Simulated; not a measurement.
System: rock-salt NaI. Method: PBEsol (PAW).

Total energies, extrapolated to zero smearing (they compare only within this program, potentials and cutoff):

```
system                  energy (eV/atom)
----------------------  ----------------
rock-salt NaI, relaxed        -4455.3416
bcc Na                        -1475.8698
solid iodine                  -7432.2896
```

**Question.** Work out the formation enthalpy per atom.

**Answer.** ΔH_f ≈ ΔE = -4455.3416 − [1 × (-1475.8698) + 1 × (-7432.2896)]/2 = -1.262 eV/atom (0 K, no vibrations). The reference value is -1.492 eV/atom (measured, 298 K, copied from a table, unchecked, not corrected to a static lattice; as tabulated in NASA TM-4513), a difference of +0.230 eV/atom.

Spin–orbit coupling is left out; its size isn't shown.

The PAW data were made under PBE.
